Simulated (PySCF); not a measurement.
Where does piperidine take a proton?

Molecule: `C1CCNCC1` (C5H11N). Non-hydrogen atoms are numbered in `[CH2:1]1[CH2:2][CH2:3][NH:4][CH2:5][CH2:6]1`. These are map numbers, not IUPAC locants.

Computed at ωB97X-D3(BJ)/def2-TZVP // PBE0-D3(BJ)/def2-SVP with PySCF (density fitting, grid level 2). Zero-point and thermal terms (298.15 K, 1 bar) come from unscaled PBE0-D3(BJ)/def2-SVP harmonic frequencies, with soft modes damped to free rotors in the entropy.

```tsv
site	product	PA / kJ/mol	GB / kJ/mol
N4 (amine nitrogen)	C1CC[NH2+]CC1	967	935
```

PA is −ΔH and GB is −ΔG of B + H⁺ → BH⁺ in the gas phase. Sites whose products fell apart, merged with another or lost in a GFN2-xTB screen aren't listed.

In 1,4-dioxane the product from N4 is solvated 133 kJ/mol more strongly than the parent (electrostatics only).

In ethanol the product from N4 is solvated 236 kJ/mol more strongly than the parent (electrostatics only).

Measured values (NIST Chemistry WebBook, evaluated or the median of agreeing entries): proton affinity (−ΔH) 954 kJ/mol (computed 967, difference 13); gas-phase basicity (−ΔG) 921 kJ/mol (computed 935, difference 14).

Cost: the PySCF run behind this (17 atoms in its input) took 20 min of wall time on one thread of Arm Neoverse V1, with a peak memory of 1.4 GiB. The host was shared, so the time is rough.
